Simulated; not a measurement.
Relative stability

The two ends of one reaction step of CH$_{4}$O$_{4}$, closed shell (PBE0-D4/def2-TZVP).

A:

H1  (0.117, -1.090, -0.414)
O2  (-0.605, -0.605, -0.893)
C3  (-0.724, 0.568, -0.323)
O4  (-1.680, 1.278, -0.915)
O5  (-0.069, 0.981, 0.613)
H6  (1.128, -0.468, 1.072)
O7  (1.310, -1.376, 0.768)
H8  (-1.719, 2.122, -0.451)
H9  (2.242, -1.411, 0.544)
(Å)

B:

```
9
angstrom
H 0.7012 -1.5325 -0.0481
O -0.6555 -0.5812 -1.0165
C -0.7698 0.4750 -0.4470
O -1.6530 1.3909 -0.8312
O -0.0640 0.8714 0.6026
H 0.5685 0.1380 0.8285
O 1.2767 -1.3928 0.7268
H -1.5835 2.1517 -0.2422
H 2.1794 -1.5203 0.4271
```

Basis: def2-TZVPP; cores frozen in the correlated methods. B3LYP uses VWN-RPA correlation.

Task: Which structure is lower at CCSD(T), and by how much? (An estimate is asked for; the value comes from the calculation.)

Result: The calculation gives: A, by 5.0 kJ/mol (electronic energy, against the other). By their contacts, A is a complex of CH₂O₃ ([O][C]([OH])[OH]) + H₂O and B is a complex of CH₂O₃ ([O][C]([OH])[OH]) + H₂O.

All methods give the same order:

| method | E(B) − E(A) (kJ/mol) |
| --- | --- |
| SPW92 | 3.7 |
| PBE-D4 | 4.3 |
| BLYP-D4 | 4.1 |
| r2SCAN-D4 | 4.6 |
| B97M-V | 5.0 |
| PBE0-D4 | 4.9 |
| B3LYP-D4 | 4.6 |
| r2SCAN0-D4 | 5.1 |
| BHLYP-D4 | 5.3 |
| CAM-B3LYP-D4 | 4.7 |
| wB97X-V | 5.1 |
| wB97M-V | 5.0 |
| B2PLYP | 4.9 |
| PBE-QIDH | 5.3 |
| RPA on PBE | 5.0 |
| HF | 6.8 |
| MP2 | 5.1 |
| CCSD | 5.2 |
| CCSD(T) | 5.0 |

T1 diagnostic: at most 0.014.

Labels in which every atom is bracketed show which atoms are joined, not bond orders.

For scale, one of the runs: CCSD(T)/def2-TZVPP, 211 basis functions, launched by `dft run in.yaml --threads 4 --pin off --events-out ev --progress --plain --max-ram 9574MiB`. Hardware: 4 CPU threads of an Arm Neoverse N1, shared host. Wall time 2.4 min; peak host memory 3.4 GiB.
